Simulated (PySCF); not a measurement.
Donors bound to In(CH3)3. All species are isolated molecules in the gas phase. One relaxed conformer stands for each flexible species; it need not be the lowest. Strings in code marks are SMILES.

Method: ωB97X-D3(BJ)/def2-TZVP // B3LYP-D3(BJ)/def2-SVP in PySCF. All candidates: neutral, multiplicity 1. Delta-SCF ions had no search for a lower state. 

```
Quantity                                  Result
--------------------------------------  --------
HOMO                                    -8.86 eV
vertical ionisation energy (Delta-SCF)   8.57 eV
HOMO–LUMO gap                           10.73 eV
```

### Question
Name which member has these values.
(A) `COC`
(B) `CSC`
(C) [In(CH3)3(NCH)]
(D) [In(CH3)3(O(CH3)2)]

### Answer
D, [In(CH3)3(O(CH3)2)]. The others give `COC`: -9.98 eV, 10.08 eV, 13.18 eV; `CSC`: -8.72 eV, 8.75 eV, 11.70 eV; [In(CH3)3(NCH)]: -8.76 eV, 8.50 eV, 10.29 eV
